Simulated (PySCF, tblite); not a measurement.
# C3H4F2O2: bond homolysis, EPR parameters

Wanted: bond homolysis, EPR parameters for C3H4F2O2 (`O=COCC(F)F`).

Computed with tblite 0.8.0 and PySCF 2.14.0 and routines of our own; the level stands in each step. Atoms count from 0.

## (1) The starting structure

11 atoms, charge 0, multiplicity 1; geometry from: start built from the parent or by distance geometry.

## (2) Relaxing the molecule with GFN2-xTB

Job settings and geometry (Å):

```
{"job": {"kind": "relax", "xc": "GFN2-xTB", "basis": "xTB"}, "charge": 0, "multiplicity": 1}
O      1.733200    -0.120000     1.183900
C      1.832000     0.015200    -0.041100
O      0.883700     0.361000    -0.880700
C     -0.408800     0.680300    -0.296700
C     -1.145900    -0.579100     0.220100
F     -2.286600    -0.203900     0.850200
F     -1.544100    -1.302600    -0.875400
H      2.787400    -0.164300    -0.568900
H     -0.262400     1.379900     0.537900
H     -1.018600     1.164100    -1.035500
H     -0.558900    -1.225200     0.854400
```

Run with:

```bash
$ OMP_NUM_THREADS=1 python redox_run.py task.json out
```

The driver reads the jobs from task.json and runs them one after another.

What it wrote:

```text
step      E/eV     max force
  0    -708.84660    2.936
  1    -708.87793    4.024
  2    -708.95654    0.503
  3    -708.96332    0.262
  4    -708.97046    0.325
  5    -708.97508    0.342
  6    -708.97838    0.145
  7    -708.97971    0.091
  8    -708.98053    0.092
  9    -708.98101    0.076
 10    -708.98134    0.041
 11    -708.98157    0.041
 12    -708.98179    0.052
 13    -708.98200    0.045
 14    -708.98217    0.031
 15    -708.98225    0.018
 16    -708.98228    0.016
 17    -708.98230    0.013
 18    -708.98233    0.014
 19    -708.98237    0.021
 20    -708.98242    0.024
 21    -708.98248    0.023
 22    -708.98254    0.025
 23    -708.98262    0.027
 24    -708.98272    0.043
 25    -708.98281    0.044
 26    -708.98289    0.027
 27    -708.98294    0.021
 28    -708.98297    0.012
 29    -708.98298    0.009
```

Hardware: 1 thread of Arm Neoverse V2, shared host.

Along the way:

| step | energy from step 0 (eV) | largest force (eV/Å) |
| --- | --- | --- |
| 0 | 0.0000 | 2.9358 |
| 1 | -0.0313 | 4.0238 |
| 2 | -0.1099 | 0.5033 |
| 3 | -0.1167 | 0.2618 |
| 4 | -0.1239 | 0.3247 |
| 5 | -0.1285 | 0.3418 |
| 6 | -0.1318 | 0.1455 |
| 7 | -0.1331 | 0.0910 |
| 8 | -0.1339 | 0.0915 |
| 9 | -0.1344 | 0.0764 |
| 10 | -0.1347 | 0.0414 |
| 11 | -0.1350 | 0.0407 |
| 12 | -0.1352 | 0.0519 |
| 13 | -0.1354 | 0.0448 |
| 14 | -0.1356 | 0.0305 |
| 15 | -0.1357 | 0.0181 |
| 16 | -0.1357 | 0.0164 |
| 17 | -0.1357 | 0.0125 |
| 18 | -0.1357 | 0.0138 |
| 19 | -0.1358 | 0.0212 |
| 20 | -0.1358 | 0.0239 |
| 21 | -0.1359 | 0.0229 |
| 22 | -0.1359 | 0.0247 |
| 23 | -0.1360 | 0.0270 |
| 24 | -0.1361 | 0.0428 |
| 25 | -0.1362 | 0.0437 |
| 26 | -0.1363 | 0.0270 |
| 27 | -0.1363 | 0.0206 |
| 28 | -0.1364 | 0.0124 |
| 29 | -0.1364 | 0.0091 |

Distances of close pairs at the start and the end, largest changes first:

| bond | before (Å) | after (Å) | change (Å) |
| --- | --- | --- | --- |
| O0–C1 | 1.236 | 1.193 | -0.043 |
| O2–C3 | 1.454 | 1.420 | -0.034 |
| C4–H10 | 1.079 | 1.100 | +0.021 |
| C4–F6 | 1.372 | 1.351 | -0.020 |
| C3–H9 | 1.073 | 1.092 | +0.019 |
| C3–C4 | 1.548 | 1.531 | -0.017 |
| C1–O2 | 1.313 | 1.328 | +0.015 |
| C1–H7 | 1.106 | 1.100 | -0.006 |

The final coordinates are the input of the step that follows.

## (3) Infrared spectrum with GFN2-xTB

Job settings and geometry (Å):

```
{"job": {"kind": "ir", "xc": "GFN2-xTB", "basis": "xTB"}, "charge": 0, "multiplicity": 1}
O      1.747947    -0.057653     1.169977
C      1.830275     0.012076    -0.018546
O      0.856497     0.355232    -0.853408
C     -0.400538     0.679636    -0.278899
C     -1.148776    -0.572823     0.186045
F     -2.278805    -0.204816     0.829648
F     -1.534565    -1.320462    -0.871604
H      2.738057    -0.194472    -0.605173
H     -0.268825     1.334706     0.589635
H     -0.976476     1.180671    -1.059515
H     -0.553941    -1.206756     0.859913
```

What it wrote:

```text
mode    cm-1     km/mol
  1      38.9      4.74
  2      79.4      5.57
  3     170.2      0.95
  4     274.1     14.94
  5     336.1     13.35
  6     404.6     19.71
  7     473.2     42.22
  8     533.2      3.51
  9     743.4     16.62
 10     891.7     30.93
 11     939.7      3.26
 12     976.6     37.52
 13    1050.8    143.10
 14    1073.6     24.11
 15    1097.0    149.91
 16    1146.6    149.71
 17    1204.0     58.38
 18    1248.4      4.84
 19    1269.8     34.92
 20    1315.3     15.60
 21    1334.6     28.72
 22    1401.5      9.11
 23    1791.8    444.69
 24    2865.5     61.72
 25    2914.1     13.09
 26    2949.5      6.00
 27    3003.3      1.09
ZPE 188.572  H(298)-E 209.614  G(298)-E 105.589 kJ/mol  S 348.90 J/(mol K)
```

Hardware: 1 thread of Arm Neoverse V2, shared host.

The strongest bands and the atoms that carry them (share of the mass-weighted mode):

| cm⁻¹ | km/mol | atoms |
| --- | --- | --- |
| 473 | 42.2 | C4 20 %, O2 17 %, H9 15 %, C3 13 % |
| 977 | 37.5 | C3 41 %, C1 17 %, O2 15 %, H9 13 % |
| 1051 | 143.1 | C4 54 %, F5 21 %, C3 12 % |
| 1097 | 149.9 | C4 44 %, H10 15 %, F6 14 %, F5 10 % |
| 1147 | 149.7 | O2 40 %, C1 28 %, C3 12 % |
| 1204 | 58.4 | H9 35 %, H8 23 %, O2 18 %, H10 10 % |
| 1792 | 444.7 | C1 59 %, O0 39 % |
| 2866 | 61.7 | H7 93 % |

## (4) Single point (C3H4F2O2): M06-2X/def2-TZVP

Geometry: GFN2-xTB.

The job, as its differences from that of step 3:

```diff
@@ -1,2 +1,2 @@
-{"job": {"kind": "ir", "xc": "GFN2-xTB", "basis": "xTB"}, "charge": 0, "multiplicity": 1}
+{"job": {"kind": "sp", "xc": "M06-2X", "basis": "def2-TZVP", "grid": 3}, "charge": 0, "multiplicity": 1}
 O      1.747947    -0.057653     1.169977
```

What it wrote:

```text
coarse grid: 46392 points
cycle   1  E = -466.6793923025  dE =  1.349e+00  |g| = 1.049e+00  |ddm| = 2.582e+00
cycle   2  E = -466.5360026016  dE =  1.434e-01  |g| = 1.449e+00  |ddm| = 1.232e+00
cycle   3  E = -466.8785481930  dE = -3.425e-01  |g| = 1.679e-01  |ddm| = 7.249e-01
cycle   4  E = -466.8824362171  dE = -3.888e-03  |g| = 8.556e-02  |ddm| = 1.162e-01
cycle   5  E = -466.8836581703  dE = -1.222e-03  |g| = 1.106e-02  |ddm| = 4.492e-02
cycle   6  E = -466.8836833695  dE = -2.520e-05  |g| = 4.216e-03  |ddm| = 1.121e-02
cycle   7  E = -466.8836874294  dE = -4.060e-06  |g| = 1.699e-03  |ddm| = 3.810e-03
final grid: 138280 points
cycle   8  E = -466.8844479918  dE = -1.331e-05  |g| = 2.458e-03  |ddm| = 1.357e-02
cycle   9  E = -466.8844476711  dE =  3.207e-07  |g| = 3.105e-03  |ddm| = 3.349e-03
cycle  10  E = -466.8844491843  dE = -1.513e-06  |g| = 3.429e-04  |ddm| = 1.473e-03
cycle  11  E = -466.8844491986  dE = -1.433e-08  |g| = 2.978e-04  |ddm| = 3.568e-04
cycle  12  E = -466.8844492139  dE = -1.532e-08  |g| = 4.825e-05  |ddm| = 1.853e-04
cycle  13  E = -466.8844492144  dE = -4.895e-10  |g| = 1.336e-05  |ddm| = 4.376e-05
converged SCF energy = -466.8844492144
```

It took 31 s on 1 thread of Arm Neoverse V2, shared host; peak memory 0.72 GiB.

## (5) Optimising the geometry with GFN2-xTB

This step treats C₃H₄FO₂ radical, labelled `O=COC[CH]F` (the label fixes atoms and charge, not where charge and spin sit).

Job settings and geometry (Å):

```
{"job": {"kind": "relax", "xc": "GFN2-xTB", "basis": "xTB"}, "charge": 0, "multiplicity": 2}
O      1.764200    -0.063800     1.164700
C      1.819500     0.020700    -0.041600
O      0.873900     0.347600    -0.850200
C     -0.403000     0.694300    -0.299500
C     -1.152000    -0.576700     0.197400
F     -1.545600    -1.322200    -0.880400
H      2.738500    -0.188600    -0.616200
H     -0.257400     1.343700     0.594700
H     -0.967500     1.173800    -1.060700
H     -0.563300    -1.209400     0.865200
```

What it wrote:

```text
step      E/eV     max force
  0    -577.62815    2.395
  1    -577.75810    2.178
  2    -577.80874    1.005
  3    -577.83885    0.438
  4    -577.85253    0.328
  5    -577.86416    0.341
  6    -577.87446    0.332
  7    -577.88061    0.265
  8    -577.88665    0.184
  9    -577.89275    0.233
 10    -577.89722    0.185
 11    -577.89944    0.126
 12    -577.90066    0.114
 13    -577.90205    0.121
 14    -577.90360    0.137
 15    -577.90509    0.135
 16    -577.90670    0.138
 17    -577.90887    0.193
 18    -577.91180    0.207
 19    -577.91463    0.161
 20    -577.91611    0.095
 21    -577.91661    0.054
 22    -577.91685    0.051
 23    -577.91702    0.034
 24    -577.91713    0.029
 25    -577.91719    0.022
 26    -577.91722    0.012
 27    -577.91724    0.008
```

Hardware: 1 thread of Arm Neoverse V2, shared host.

Step by step:

| step | energy from step 0 (eV) | largest force (eV/Å) |
| --- | --- | --- |
| 0 | 0.0000 | 2.3950 |
| 1 | -0.1300 | 2.1782 |
| 2 | -0.1806 | 1.0054 |
| 3 | -0.2107 | 0.4383 |
| 4 | -0.2244 | 0.3275 |
| 5 | -0.2360 | 0.3408 |
| 6 | -0.2463 | 0.3321 |
| 7 | -0.2525 | 0.2652 |
| 8 | -0.2585 | 0.1842 |
| 9 | -0.2646 | 0.2333 |
| 10 | -0.2691 | 0.1847 |
| 11 | -0.2713 | 0.1264 |
| 12 | -0.2725 | 0.1140 |
| 13 | -0.2739 | 0.1207 |
| 14 | -0.2754 | 0.1367 |
| 15 | -0.2769 | 0.1351 |
| 16 | -0.2785 | 0.1378 |
| 17 | -0.2807 | 0.1927 |
| 18 | -0.2836 | 0.2072 |
| 19 | -0.2865 | 0.1609 |
| 20 | -0.2880 | 0.0954 |
| 21 | -0.2885 | 0.0542 |
| 22 | -0.2887 | 0.0506 |
| 23 | -0.2889 | 0.0342 |
| 24 | -0.2890 | 0.0287 |
| 25 | -0.2890 | 0.0224 |
| 26 | -0.2891 | 0.0115 |
| 27 | -0.2891 | 0.0078 |

Distances of close pairs at the start and the end, largest changes first:

| bond | before (Å) | after (Å) | change (Å) |
| --- | --- | --- | --- |
| C3–C4 | 1.557 | 1.466 | -0.091 |
| O2–C3 | 1.433 | 1.465 | +0.031 |
| C1–O2 | 1.286 | 1.317 | +0.031 |
| C4–F5 | 1.368 | 1.339 | -0.029 |
| C3–H8 | 1.062 | 1.091 | +0.029 |
| C3–H7 | 1.115 | 1.095 | -0.020 |
| C4–H9 | 1.092 | 1.075 | -0.018 |
| O0–C1 | 1.211 | 1.195 | -0.016 |

The next job starts from the end point, and lists it.

## (6) Harmonic vibrations with GFN2-xTB

Job settings and geometry (Å):

```
{"job": {"kind": "ir", "xc": "GFN2-xTB", "basis": "xTB"}, "charge": 0, "multiplicity": 2}
O      1.799010    -0.122580     1.132856
C      1.898055     0.058820    -0.043816
O      0.940119     0.419010    -0.872698
C     -0.387988     0.627090    -0.291342
C     -1.042373    -0.622192     0.109028
F     -1.740318    -1.292577    -0.816668
H      2.834855    -0.048167    -0.618060
H     -0.261285     1.274597     0.582393
H     -0.943808     1.127332    -1.086002
H     -0.788846    -1.201871     0.977677
```

What it wrote:

```text
mode    cm-1     km/mol
  1      22.7      4.11
  2      85.3      3.82
  3     208.6     14.26
  4     291.2     12.38
  5     345.1     10.15
  6     418.0     26.44
  7     516.4     31.71
  8     735.5      7.66
  9     822.0     58.22
 10     918.3     18.21
 11     937.3      2.71
 12    1063.5     74.82
 13    1129.0     48.47
 14    1161.8     66.34
 15    1202.4     15.04
 16    1277.0     21.25
 17    1310.2     87.27
 18    1337.6     39.72
 19    1391.6     14.25
 20    1790.8    456.55
 21    2821.5     70.44
 22    2938.4      4.50
 23    2995.7      1.66
 24    3135.4      4.95
ZPE 172.593  H(298)-E 192.759  G(298)-E 90.000 kJ/mol  S 344.66 J/(mol K)
```

Hardware: 1 thread of Arm Neoverse V2, shared host.

The strongest bands and the atoms that carry them (share of the mass-weighted mode):

| cm⁻¹ | km/mol | atoms |
| --- | --- | --- |
| 822 | 58.2 | C3 50 %, O2 37 % |
| 1064 | 74.8 | C3 29 %, C4 26 %, H8 16 %, C1 14 % |
| 1129 | 48.5 | O2 27 %, C1 26 %, H8 14 %, C4 12 % |
| 1162 | 66.3 | H9 62 %, F5 13 % |
| 1310 | 87.3 | C4 42 %, H8 18 %, H9 14 % |
| 1338 | 39.7 | H6 84 % |
| 1791 | 456.6 | C1 59 %, O0 38 % |
| 2822 | 70.4 | H6 93 % |

## (7) Single point (C3H4FO2 radical): M06-2X/def2-TZVP

Geometry: GFN2-xTB.

The job, as its differences from that of step 6:

```diff
@@ -1,2 +1,2 @@
-{"job": {"kind": "ir", "xc": "GFN2-xTB", "basis": "xTB"}, "charge": 0, "multiplicity": 2}
+{"job": {"kind": "sp", "xc": "M06-2X", "basis": "def2-TZVP", "grid": 3}, "charge": 0, "multiplicity": 2}
 O      1.799010    -0.122580     1.132856
```

What it wrote:

```text
coarse grid: 41088 points
cycle   1  E = -366.7925482654  dE =  1.113e+00  |g| = 6.451e-01  |ddm| = 1.752e+00
cycle   2  E = -366.6761619992  dE =  1.164e-01  |g| = 9.063e-01  |ddm| = 8.034e-01
cycle   3  E = -366.9510771901  dE = -2.749e-01  |g| = 1.002e-01  |ddm| = 4.799e-01
cycle   4  E = -366.9537592048  dE = -2.682e-03  |g| = 6.216e-02  |ddm| = 7.604e-02
cycle   5  E = -366.9551896348  dE = -1.430e-03  |g| = 8.676e-03  |ddm| = 3.769e-02
cycle   6  E = -366.9552597247  dE = -7.009e-05  |g| = 3.446e-03  |ddm| = 1.371e-02
cycle   7  E = -366.9552719278  dE = -1.220e-05  |g| = 1.261e-03  |ddm| = 5.762e-03
cycle   8  E = -366.9552735364  dE = -1.609e-06  |g| = 4.558e-04  |ddm| = 2.002e-03
final grid: 124016 points
cycle   9  E = -366.9559964897  dE = -1.117e-05  |g| = 1.030e-03  |ddm| = 8.470e-03
cycle  10  E = -366.9559968054  dE = -3.158e-07  |g| = 9.754e-04  |ddm| = 1.300e-03
cycle  11  E = -366.9559971056  dE = -3.002e-07  |g| = 2.251e-04  |ddm| = 5.268e-04
cycle  12  E = -366.9559971411  dE = -3.555e-08  |g| = 1.168e-04  |ddm| = 2.660e-04
cycle  13  E = -366.9559971478  dE = -6.642e-09  |g| = 4.975e-05  |ddm| = 9.134e-05
converged SCF energy = -366.9559971478
```

Wall time 36 s (1 thread of Arm Neoverse V2, shared host); peak memory 0.7 GiB.

## (8) Single point (F radical): M06-2X/def2-TZVP

Geometry: atom.

Job settings and geometry (Å):

```
{"job": {"kind": "sp", "xc": "M06-2X", "basis": "def2-TZVP", "grid": 3}, "charge": 0, "multiplicity": 2}
F      0.000000     0.000000     0.000000
```

What it wrote:

```text
coarse grid: 5304 points
cycle   1  E = -99.7281327688  dE = -1.695e-01  |g| = 1.342e-01  |ddm| = 4.739e-01
cycle   2  E = -99.7322647407  dE = -4.132e-03  |g| = 6.370e-02  |ddm| = 6.877e-02
cycle   3  E = -99.7332148901  dE = -9.501e-04  |g| = 1.932e-02  |ddm| = 3.113e-02
cycle   4  E = -99.7333342605  dE = -1.194e-04  |g| = 2.374e-03  |ddm| = 9.110e-03
cycle   5  E = -99.7333384930  dE = -4.232e-06  |g| = 3.445e-04  |ddm| = 2.480e-03
final grid: 14264 points
cycle   6  E = -99.7337317344  dE = -1.026e-06  |g| = 4.039e-04  |ddm| = 9.940e-04
cycle   7  E = -99.7337319991  dE = -2.646e-07  |g| = 2.618e-04  |ddm| = 4.357e-04
cycle   8  E = -99.7337322459  dE = -2.469e-07  |g| = 2.397e-04  |ddm| = 4.545e-04
cycle   9  E = -99.7337324274  dE = -1.815e-07  |g| = 2.264e-04  |ddm| = 3.348e-04
cycle  10  E = -99.7337325572  dE = -1.297e-07  |g| = 2.266e-04  |ddm| = 2.399e-04
cycle  11  E = -99.7337305167  dE =  2.040e-06  |g| = 2.252e-04  |ddm| = 3.786e-03
cycle  12  E = -99.7337290522  dE =  1.465e-06  |g| = 2.244e-04  |ddm| = 2.744e-03
cycle  13  E = -99.7337273573  dE =  1.695e-06  |g| = 2.480e-04  |ddm| = 3.399e-03
cycle  14  E = -99.7337280277  dE = -6.704e-07  |g| = 2.879e-04  |ddm| = 1.288e-03
cycle  15  E = -99.7337293951  dE = -1.367e-06  |g| = 5.646e-04  |ddm| = 7.052e-03
cycle  16  E = -99.7337305193  dE = -1.124e-06  |g| = 3.459e-04  |ddm| = 5.627e-03
cycle  17  E = -99.7337332404  dE = -2.721e-06  |g| = 5.319e-04  |ddm| = 3.002e-02
cycle  18  E = -99.7337333039  dE = -6.357e-08  |g| = 7.222e-04  |ddm| = 3.493e-03
cycle  19  E = -99.7337330849  dE =  2.190e-07  |g| = 8.008e-04  |ddm| = 6.414e-03
cycle  20  E = -99.7337333057  dE = -2.208e-07  |g| = 4.631e-04  |ddm| = 3.318e-03
cycle  21  E = -99.7337333680  dE = -6.231e-08  |g| = 1.455e-04  |ddm| = 6.035e-04
cycle  22  E = -99.7337334065  dE = -3.846e-08  |g| = 8.637e-06  |ddm| = 2.577e-03
cycle  23  E = -99.7337334027  dE =  3.776e-09  |g| = 8.627e-06  |ddm| = 4.066e-04
converged SCF energy = -99.7337334027
```

It took 0.74 s on 1 thread of Arm Neoverse V2, shared host.

## (9) Single point (H radical): M06-2X/def2-TZVP

Geometry: atom.

Job settings and geometry (Å):

```
{"job": {"kind": "sp", "xc": "M06-2X", "basis": "def2-TZVP", "grid": 3}, "charge": 0, "multiplicity": 2}
H      0.000000     0.000000     0.000000
```

What it wrote:

```text
coarse grid: 2472 points
cycle   1  E = -0.4933159011  dE = -9.784e-02  |g| = 6.321e-02  |ddm| = 3.884e-01
cycle   2  E = -0.4979412210  dE = -4.625e-03  |g| = 1.231e-02  |ddm| = 1.107e-01
cycle   3  E = -0.4981358863  dE = -1.947e-04  |g| = 2.569e-03  |ddm| = 3.175e-02
cycle   4  E = -0.4981476994  dE = -1.181e-05  |g| = 8.618e-05  |ddm| = 9.436e-03
cycle   5  E = -0.4981477027  dE = -3.280e-09  |g| = 4.679e-06  |ddm| = 6.463e-05
final grid: 9808 points
cycle   6  E = -0.4981477249  dE = -1.254e-11  |g| = 3.318e-07  |ddm| = 3.618e-06
converged SCF energy = -0.4981477249
```

Wall time 0.06 s (1 thread of Arm Neoverse V2, shared host).

## (10) Optimising the geometry with GFN2-xTB

This step treats C3H3F2O2 radical, labelled `O=[C]OCC(F)F` (the label fixes atoms and charge, not where charge and spin sit).

Job settings and geometry (Å):

```
{"job": {"kind": "relax", "xc": "GFN2-xTB", "basis": "xTB"}, "charge": 0, "multiplicity": 2}
O      1.764200    -0.063800     1.164700
C      1.819500     0.020700    -0.041600
O      0.873900     0.347600    -0.850200
C     -0.403000     0.694300    -0.299500
C     -1.152000    -0.576700     0.197400
F     -2.289800    -0.206500     0.820900
F     -1.534100    -1.314600    -0.882600
H     -0.257400     1.343700     0.594700
H     -0.967500     1.173800    -1.060700
H     -0.563300    -1.209400     0.865200
```

What it wrote:

```text
step      E/eV     max force
  0    -692.93725    1.767
  1    -692.97608    2.148
  2    -692.99950    0.682
  3    -693.00771    0.356
  4    -693.01241    0.303
  5    -693.01901    0.241
  6    -693.02292    0.268
  7    -693.02647    0.220
  8    -693.02955    0.187
  9    -693.03225    0.178
 10    -693.03437    0.187
 11    -693.03622    0.147
 12    -693.03763    0.110
 13    -693.03860    0.110
 14    -693.03931    0.078
 15    -693.03986    0.060
 16    -693.04026    0.053
 17    -693.04054    0.054
 18    -693.04070    0.039
 19    -693.04082    0.031
 20    -693.04094    0.039
 21    -693.04104    0.032
 22    -693.04112    0.028
 23    -693.04120    0.024
 24    -693.04127    0.026
 25    -693.04132    0.021
 26    -693.04135    0.014
 27    -693.04136    0.009
```

Hardware: 1 thread of Arm Neoverse V2, shared host.

Step by step:

| step | energy from step 0 (eV) | largest force (eV/Å) |
| --- | --- | --- |
| 0 | 0.0000 | 1.7671 |
| 1 | -0.0388 | 2.1478 |
| 2 | -0.0623 | 0.6822 |
| 3 | -0.0705 | 0.3564 |
| 4 | -0.0752 | 0.3032 |
| 5 | -0.0818 | 0.2409 |
| 6 | -0.0857 | 0.2684 |
| 7 | -0.0892 | 0.2199 |
| 8 | -0.0923 | 0.1867 |
| 9 | -0.0950 | 0.1784 |
| 10 | -0.0971 | 0.1871 |
| 11 | -0.0990 | 0.1469 |
| 12 | -0.1004 | 0.1098 |
| 13 | -0.1014 | 0.1099 |
| 14 | -0.1021 | 0.0784 |
| 15 | -0.1026 | 0.0603 |
| 16 | -0.1030 | 0.0535 |
| 17 | -0.1033 | 0.0542 |
| 18 | -0.1035 | 0.0386 |
| 19 | -0.1036 | 0.0307 |
| 20 | -0.1037 | 0.0390 |
| 21 | -0.1038 | 0.0322 |
| 22 | -0.1039 | 0.0277 |
| 23 | -0.1040 | 0.0240 |
| 24 | -0.1040 | 0.0256 |
| 25 | -0.1041 | 0.0215 |
| 26 | -0.1041 | 0.0137 |
| 27 | -0.1041 | 0.0095 |

Distances of close pairs at the start and the end, largest changes first:

| bond | before (Å) | after (Å) | change (Å) |
| --- | --- | --- | --- |
| C3–C4 | 1.557 | 1.525 | -0.031 |
| O2–C3 | 1.433 | 1.464 | +0.031 |
| C3–H8 | 1.062 | 1.091 | +0.029 |
| C3–H7 | 1.115 | 1.093 | -0.022 |
| O0–C1 | 1.211 | 1.194 | -0.016 |
| C4–F6 | 1.363 | 1.350 | -0.013 |
| C4–H9 | 1.092 | 1.101 | +0.009 |
| C1–O2 | 1.286 | 1.278 | -0.009 |

The final coordinates are the input of the step that follows.

## (11) Harmonic vibrations with GFN2-xTB

Job settings and geometry (Å):

```
{"job": {"kind": "ir", "xc": "GFN2-xTB", "basis": "xTB"}, "charge": 0, "multiplicity": 2}
O      1.941148    -0.124016     1.171562
C      1.826933     0.019919    -0.008330
O      0.885904     0.362862    -0.801771
C     -0.442335     0.693605    -0.281746
C     -1.172705    -0.564226     0.177622
F     -2.303506    -0.213128     0.832405
F     -1.557046    -1.309455    -0.879815
H     -0.344343     1.380026     0.563041
H     -0.974568     1.160931    -1.111185
H     -0.568923    -1.197399     0.846406
```

What it wrote:

```text
mode    cm-1     km/mol
  1      30.9      3.91
  2      61.4      6.28
  3     159.5      0.99
  4     237.8     10.92
  5     375.6      7.92
  6     409.1     13.91
  7     491.1     39.07
  8     529.9      5.16
  9     699.5      6.39
 10     801.1      2.48
 11     888.8     26.98
 12    1037.1     89.56
 13    1052.8     97.56
 14    1094.3     93.14
 15    1119.8      5.01
 16    1171.0     70.15
 17    1234.1      9.77
 18    1265.5     25.44
 19    1292.7     28.92
 20    1394.9     10.08
 21    1885.5    477.23
 22    2900.6     16.03
 23    2975.6      3.26
 24    3007.3      0.02
ZPE 156.207  H(298)-E 177.439  G(298)-E 71.020 kJ/mol  S 356.93 J/(mol K)
```

Hardware: 1 thread of Arm Neoverse V2, shared host.

The strongest bands and the atoms that carry them (share of the mass-weighted mode):

| cm⁻¹ | km/mol | atoms |
| --- | --- | --- |
| 491 | 39.1 | C1 26 %, O2 22 %, C4 13 %, H8 11 % |
| 889 | 27.0 | C3 31 %, H7 25 %, F6 21 % |
| 1037 | 89.6 | C4 48 %, F5 19 %, C3 19 % |
| 1053 | 97.6 | C4 35 %, C3 16 %, H8 14 % |
| 1094 | 93.1 | C4 43 %, H8 15 %, H9 12 %, F6 12 % |
| 1171 | 70.2 | H7 37 %, O2 22 %, H8 13 % |
| 1293 | 28.9 | H9 35 %, H8 21 %, C4 17 %, C3 12 % |
| 1886 | 477.2 | C1 63 %, O0 35 % |

(Continued in part 2 of 3.)
